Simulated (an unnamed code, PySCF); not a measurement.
**Zinc-blende AlAs: smallest direct gap on the k points sampled by level of theory**

No measured value is used here.

```json
[
 {"level (code)": "LDA+SOC (unnamed code)", "value (eV)": "1.75", "cell (Å³/atom)": "22.68"},
 {"level (code)": "PBEsol+SOC (unnamed code)", "value (eV)": "1.86", "cell (Å³/atom)": "22.68"},
 {"level (code)": "PBE-D4 (unnamed code)", "value (eV)": "2.04", "cell (Å³/atom)": "22.71"},
 {"level (code)": "B3LYP (VWN-RPA form) (unnamed code)", "value (eV)": "3.28", "cell (Å³/atom)": "22.68"},
 {"level (code)": "Hartree–Fock (unnamed code)", "value (eV)": "9.07", "cell (Å³/atom)": "22.68"},
 {"level (code)": "evGW@PBE (PySCF)", "value (eV)": "3.10 ± 0.10", "cell (Å³/atom)": "22.68"},
 {"level (code)": "G0W0@PBEsol (unnamed code)", "value (eV)": "2.93", "cell (Å³/atom)": "22.67"}
]
```

At these levels the smallest gap is indirect and lower: LDA+SOC 1.25, PBEsol+SOC 1.23, PBE-D4 1.45, B3LYP (VWN-RPA form) 2.74, Hartree–Fock 7.36, evGW@PBE 2.36, G0W0@PBEsol 2.23 eV. Computed values are for a static lattice. Levels without +SOC have no spin–orbit coupling; where heavier elements are present it shifts gaps, mostly down, and can invert bands.  A ± on a computed value is a rough bar: the spread of its extrapolation, a floor set from checks against published values, or a statistical error. Values are at the measured cell; PBE-D4 at the level's own equilibrium cell. Cutoffs and k meshes differ between the levels. The unnamed code's density-functional and Hartree–Fock values are scalar-relativistic unless marked +SOC, with PAW data made under PBE.

The unnamed code is a first-principles code.
